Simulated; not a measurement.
The first iterations of a band of C₃H₅ClS (10 atoms, charge 0, multiplicity 1).

The calculation used an electronic-structure code, RKS PBE-D4/def2-SVP.

```
movable images  : 5
climbing image  : yes
spring          : 5.0 eV/Å²
optimiser       : quadratic models (default)
start path      : through a guess of the saddle point
force threshold : 0.05 eV/Å
iteration limit : 60
end points      : relaxed
```

Initial state:

```xyz
10
Properties=species:S:1:pos:R:3
C -1.027 -0.332 0.429
C 0.356 -0.048 -0.072
S 1.726 -0.884 0.712
C 0.667 0.720 -1.143
Cl -0.520 1.452 -2.182
H -1.126 -0.037 1.495
H -1.249 -1.418 0.374
H -1.783 0.222 -0.160
H 1.335 -0.644 1.998
H 1.705 0.919 -1.448
```

Final state:

```xyz
10
Properties=species:S:1:pos:R:3
C -0.993 -0.343 0.530
C 0.318 0.053 -0.089
S 1.828 -0.436 0.709
C 0.377 0.769 -1.236
Cl 1.879 1.236 -1.969
H -1.091 0.069 1.557
H -1.083 -1.448 0.606
H -1.844 0.030 -0.073
H 1.217 -1.080 1.742
H -0.523 1.099 -1.774
```

| iteration | highest image above the first end (eV) | largest band force component (eV/Å) |
| --- | --- | --- |
| 1 | 7.690 | 25.618 |
| 2 | 2.899 | 7.852 |
| 3 | 2.384 | 3.036 |
| 4 | 2.080 | 0.697 |
| 5 | 2.002 | 1.381 |
| 6 | 1.998 | 1.575 |
| 7 | 2.030 | 1.374 |
| 8 | 2.099 | 1.435 |
| 9 | 2.007 | 1.339 |
| 10 | 2.175 | 1.451 |
| 11 | 2.049 | 1.335 |
| 12 | 1.957 | 1.257 |
| 13 | 2.302 | 2.765 |
| 14 | 2.082 | 1.703 |
| 15 | 2.466 | 1.559 |
| 16 | 2.651 | 1.590 |
| 17 | 3.023 | 1.552 |
| 18 | 3.210 | 2.152 |
| 19 | 3.228 | 1.802 |
| 20 | 3.805 | 1.968 |

**Question.** Does the band converge within its limit, and where does its top end?

**Answer.** It did not converge within its limit. It ended after 60 iterations with the highest image 3.334 eV above the first end. The band didn't meet its force threshold, so its energies are provisional: the largest band force was still 1.71 eV/Å, and over the last iterations the top moved between 3.33 and 3.81 eV.

Run time: 8.5 min on 2 threads of Arm Neoverse V2 (shared host), peak memory 0.2 GiB.
